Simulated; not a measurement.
Input file:

```yaml
crystal:
  periodic: [false, false, false]
  atoms:
    - {symbol: B, position_ang: [0.000000, -0.102293, 1.246822]}
    - {symbol: P, position_ang: [0.000000, -0.002182, -0.452581]}
    - {symbol: H, position_ang: [0.000000, 1.164234, 0.534513]}
basis:
  gaussian: {orbitals: 6-31G}
magnetization: {spin_polarized: true, initial_magnetization: 3}
hamiltonian: {pseudopotentials: {relativity: scalar}}
correlation: {method: bccd_t, electrons: outside_noble_gas}
scf: {lower_state_search: off}
output: {forces: true}
```

```sh
$ dft run in.yaml --threads 1 --pin off --events-out ev --progress --plain --max-ram 2393MiB
```

Output:

```
these checks for a lower state are left out or cut short: starts, cluster_reference, orbital_swaps, neighbouring_geometries, increment
301 factors; integrals over basis functions are off by at most 2.9e-4 eV
mean field evaluation 1: about -9969.8880 eV, gradient 7.6e0 eV
mean field evaluation 2: about -9969.9843 eV, gradient 7.7e0 eV
mean field evaluation 4: about -9971.1393 eV, gradient 2.4e0 eV
mean field evaluation 8: about -9971.4548 eV, gradient 3.4e-1 eV
mean field evaluation 16: about -9971.4598 eV, gradient 1.2e-6 eV
mean field evaluation 32: about -9971.7261 eV, gradient 2.5e-6 eV
mean field -9971.72612234 eV, -366.4541759172 hartree, gradient 2.5e-6 eV, S^2 3.762222; 1 other end points of the search recorded, 0 dependent functions left out
6 core orbitals not correlated: weight in the atoms' cores, before any rotation towards them, 1.000 or more for the frozen orbitals, at most 0.000 for the correlated occupied ones
reference -9971.72612234 eV, -366.4541759172 hartree; 6, 3 occupied and 12, 15 virtual orbitals, 301 factors
second order -1.82928577 eV of doubles, -0.00000000 eV of singles
cycle   1  -2.18048460 eV  change   -3.5e-1 eV  update   5.5e-2
cycle   2  -2.33281993 eV  change   -1.5e-1 eV  update   2.7e-2
cycle   3  -2.36155649 eV  change   -2.9e-2 eV  update   1.4e-2
cycle   4  -2.36962419 eV  change   -8.1e-3 eV  update   9.0e-3
cycle   5  -2.37608630 eV  change   -6.5e-3 eV  update   5.2e-3
cycle   6  -2.37816638 eV  change   -2.1e-3 eV  update   2.9e-3
cycle   7  -2.38050541 eV  change   -2.3e-3 eV  update   1.3e-3
cycle   8  -2.38042909 eV  change    7.6e-5 eV  update   5.8e-4
cycle   9  -2.38054629 eV  change   -1.2e-4 eV  update   3.0e-4
cycle  10  -2.38059890 eV  change   -5.3e-5 eV  update   1.3e-4
cycle  11  -2.38058841 eV  change    1.0e-5 eV  update   6.4e-5
cycle  12  -2.38055917 eV  change    2.9e-5 eV  update   2.6e-5
cycle  13  -2.38056652 eV  change   -7.4e-6 eV  update   1.2e-5
cycle  14  -2.38057025 eV  change   -3.7e-6 eV  update   4.6e-6
cycle  15  -2.38056810 eV  change    2.2e-6 eV  update   2.1e-6
cycle  16  -2.38056709 eV  change    1.0e-6 eV  update   8.1e-7
cycle  17  -2.38056703 eV  change    6.3e-8 eV  update   4.0e-7
cycle  18  -2.38056733 eV  change   -3.1e-7 eV  update   2.5e-7
cycle  19  -2.38056731 eV  change    2.3e-8 eV  update   1.7e-7
cycle  20  -2.38056743 eV  change   -1.2e-7 eV  update   9.7e-8
perturbative correction -0.07198544 eV, -0.0026454160 hartree
the calculation of the forces begins
Total energy: -9974.17867520 eV, -366.5443055726 hartree
Relativity: scalar
Atom 0 at     0.000000    -0.102293     1.246822 Å, force     0.000000    -0.789152     7.626406 eV/Å
Atom 1 at     0.000000    -0.002182    -0.452581 Å, force     0.000000    -0.167251    -7.940584 eV/Å
Atom 2 at     0.000000     1.164234     0.534513 Å, force    -0.000000     0.956403     0.314177 eV/Å
Dipole moment:    -0.000000     0.033066    -0.126466 e Å
Checks for a lower state left out: starts, cluster_reference, orbital_swaps, neighbouring_geometries, increment
```

Forces (eV/Å):
```
B    0.000 -0.789  7.626
P    0.000 -0.167 -7.941
H    0.000  0.956  0.314
```

Ran on 1 thread of Arm Neoverse V2, shared host: 0.75 s wall, 0.19 GiB peak host memory.
